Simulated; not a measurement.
Smallest direct gap on the k points sampled of rock-salt YN at several levels of theory

No measured value is used here.

```tsv
level (code)	value (eV)
LDA+SOC	0.42
RPBE	0.61
r²SCAN+SOC	0.91
Hartree–Fock	8.38
```

At these levels the smallest gap is indirect and lower: LDA+SOC 0.07, RPBE 0.23, r²SCAN+SOC 0.55, Hartree–Fock 7.73 eV. Computed values are for a static lattice. Spin–orbit coupling is included only where a level's name says +SOC; with heavier elements it mostly lowers gaps and can invert bands.  Values are at the measured cell. Cutoffs and k meshes differ between the levels. The program's density-functional and Hartree–Fock values are scalar-relativistic unless marked +SOC, with PAW data made under PBE.

The program is a quantum-chemistry and plane-wave code.
